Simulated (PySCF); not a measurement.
Structure problem from calculated spectra and properties.

Formula: C3HNO.

| Item | Value |
| --- | --- |
| Valence photoelectron | vertical ionisation energy: 10.26 eV [ΔSCF B3LYP/def2-SVPD] |
| UV, strongest line | among the 10 lowest singlet transitions: S4 at 6.55 eV (189 nm, f = 0.179) [TDDFT B3LYP/def2-SVPD] |
| UV, first state | lowest singlet excitation: 3.58 eV (346 nm, f = 0.000) [TDDFT B3LYP/def2-SVPD] |
| Dipole | 3.68 D [B3LYP/def2-SVPD] |
| Rotational structure | rotational constants A, B, C: 29.933, 2.787, 2.549 GHz [PBE0-D3(BJ)/def2-SVP] |
| Couplings | largest of the computed one-bond spin–spin couplings (means over like bonds): 13C–1H +196.6, 13C–13C +130.4, 13C–13C +114.0, 15N–13C -18.9, 17O–13C +16.4 Hz [B3LYP/pcJ-1] |
| 13C NMR | chemical shifts (computed TMS as zero) by class: 197.5 (1 C), 115.4 (1 C), 6.5 (1 C) ppm [GIAO HF/pcSseg-2] |
| 1H NMR | chemical shifts (computed TMS as zero) by class: 3.63 (1 H) ppm [GIAO HF/pcSseg-2] |
| NMR, other nuclei | isotropic shieldings of nuclei other than C and H, by class: -75 (1 N), -50 (1 O) ppm [GIAO HF/pcSseg-2] |
| Polarisability | 43.3 au [B3LYP/def2-SVPD] |

Electronic properties: PySCF, gas phase, density fitting. Levels stand in brackets. Isolated species at its PBE0-D3(BJ)/def2-SVP geometry, gas phase. NMR values are class means; diastereotopic atoms form classes of their own.

Task: Propose a structure and show how it fits.

Result: Numbering: `[N:1]#[C:2][CH:3]=[C:4]=[O:5]`. Its formula, C3HNO, gives 4 degrees of unsaturation: 0 rings and 4 π bonds in the structure found. 3 carbons fall into 3 classes; from least to most shielded: central carbon of a ketene [C4] (197.5 ppm), nitrile carbon [C2] (115.4 ppm), outer carbon of cumulated double bonds [C3] (6.5 ppm). The one hydrogen (3.63 ppm): hydrogen on carbon. The other shieldings belong to: -75 ppm, nitrile nitrogen [N1]; -50 ppm, oxygen bonded to C [O5]. The couplings run between: +196.6 Hz, outer carbon of cumulated double bonds [C3] and its hydrogen; +130.4 Hz, outer carbon of cumulated double bonds [C3] and central carbon of a ketene [C4]; +114.0 Hz, nitrile carbon [C2] and outer carbon of cumulated double bonds [C3]; -18.9 Hz, nitrile nitrogen [N1] and nitrile carbon [C2]; +16.4 Hz, oxygen bonded to C [O5] and central carbon of a ketene [C4]. S1 is mainly HOMO→LUMO (weight 0.99); the largest Löwdin shares of the orbital it empties are 0.30 on the outer carbon of cumulated double bonds, 0.23 on the nitrile nitrogen, 0.16 on the central carbon of a ketene and 0.16 on the oxygen bonded to C, of the orbital it fills 0.40 on the central carbon of a ketene, 0.32 on the oxygen bonded to C, 0.14 on the outer carbon of cumulated double bonds and 0.07 on the hydrogen on carbon. The optimised geometry has point group Cs and is an asymmetric top. Structure: `N#CC=C=O` (cyanoketene). The assignments are read from this structure; whether some other isomer fits the data as well wasn't checked.

Wall-clock times with 6 atoms in the input: HF/pcSseg-2 NMR shielding, 5.3 s; B3LYP/pcJ-1 indirect spin-spin coupling, 7.8 s; PBE0-D3(BJ)/def2-SVP geometry optimisation, 8.1 s; TDDFT B3LYP/def2-SVPD, 14 s. They ran on one thread (processor not recorded). This isn't a like-for-like benchmark.
